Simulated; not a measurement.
System: C2H5Cl, charge 0, singlet. C2H5Cl (SMILES CCCl).
B3LYP-D3(BJ)/def2-TZVP minimum from the program:
```xyz
8

C      0.0132     0.8176    -0.0128
C      1.5157     0.6457    -0.0186
Cl    -0.8344    -0.7820     0.0168
H     -0.3333     1.3555     0.8664
H     -0.3433     1.3280    -0.9043
H      1.9943     1.6284    -0.0365
H      1.8521     0.1152     0.8721
H      1.8422     0.0878    -0.8961
```

Total energies in hartree. Open shells are spin-unrestricted; no spin-orbit coupling. Correlated methods leave the cores frozen. No relativity. For partners of very few electrons the exact lower level stands in for a higher one.

```csv
species,HF/cc-pV(T+d)Z,CCSD(T)/cc-pV(T+d)Z,HF/cc-pV(Q+d)Z,CCSD(T)/cc-pV(Q+d)Z,CCSD(T)/cc-pV(D+d)Z,CCSDT(Q)/cc-pV(D+d)Z
1: C2H5Cl (SMILES CCCl),-538.19992,-538.81133,-538.20875,-538.85913,-538.64789,-538.64948
2: C (triplet),-37.69157,-37.78076,-37.69331,-37.78654,-37.76038,-37.76071
3: Cl (doublet),-459.48556,-459.67356,-459.48916,-459.69449,-459.60403,-459.60445
4: H (doublet),-0.49981,-0.49981,-0.49995,-0.49995,-0.49928,-0.49928
```

Q: Work out the enthalpy of formation at 298 K (by atomisation, with harmonic B3LYP-D3(BJ) thermal terms and the atoms' measured values of the G2/97 table; no spin-orbit terms) in kJ/mol: take Hartree-Fock from cc-pV(Q+d)Z, extrapolate the CCSD(T) correlation energy as X^-3 (X = 3, 4), and add CCSDT(Q) - CCSD(T) in cc-pV(D+d)Z. The further terms named in the bracket sum to +1.05951 hartree. 1 hartree = 2625.5 kJ/mol.

A: 
Species 1: correlation (64·(-0.65038) - 27·(-0.61141))/37 = -0.67882; step -0.00159; E1 = -538.20875 + (-0.67882) + (-0.00159) = -538.88916
Species 2: correlation (64·(-0.09323) - 27·(-0.08919))/37 = -0.09618; step -0.00033; E2 = -37.69331 + (-0.09618) + (-0.00033) = -37.78982
Species 3: correlation (64·(-0.20533) - 27·(-0.18800))/37 = -0.21798; step -0.00042; E3 = -459.48916 + (-0.21798) + (-0.00042) = -459.70756
Species 4: correlation (64·(0.00000) - 27·(0.00000))/37 = 0.00000; step +0.00000; E4 = -0.49995 + (0.00000) + (+0.00000) = -0.49995
+1·E1 -2·E2 -1·E3 -5·E4 +1.05951 = -0.04270 hartree = -112.1 kJ/mol. Measured: -26.6 kcal/mol, -111.2 kJ/mol (Active Thermochemical Tables 1.112 (ions: stationary electron), as tabulated in the package chemicals); atomic spin-orbit terms, which the calculations lack, would raise the computed values. The composite differs from it by -0.9 kJ/mol; core, relativistic and spin-orbit terms are not in it.
